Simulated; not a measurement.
**CaAu₂: from a trial structure to a relaxed crystal**

Level of theory: DFT PBE, scalar-relativistic, plane waves, PAW. Cutoff 420 eV, Γ-centred k mesh, Gaussian smearing, no spin polarisation in the final step.

A relaxed cell is given with its space group left out.

```xyz
3
Lattice="0.0000 3.4410 3.4410 3.4410 0.0000 3.4410 3.4410 3.4410 0.0000" Properties=species:S:1:pos:R:3 pbc="T T T"
Ca    0.0000    0.0000    0.0000
Au    1.7205    1.7205    1.7205
Au    5.1614    5.1614    5.1614
```

Formation energies are uncorrected and refer to the elements' standard structures at the same level.

Task: What space group does it have?

Result: Fm-3m (No. 225). Conventional cell: a = 6.882 Å. Around Ca lie 8 Au at 2.98 Å; Au has 4 Ca at 2.98 Å and 6 Au at 3.44 Å.

Task: What is its formation energy per atom?

Result: -0.43 eV/atom.

Task: Is it a metal?

Result: Yes, bands cross the Fermi level on the 12×12×12 mesh.

The final run used a 12×12×12 mesh on its 3-atom cell and 0.10 eV smearing. The k mesh leaves about 4 meV/atom of noise in metals. Spin–orbit coupling is left out. The cell came from a trial start, so CaAu₂ may not exist in this structure.

Cost: 3 runs of about 0.57 core-minutes in all, on Arm Neoverse V2 (shared hosts).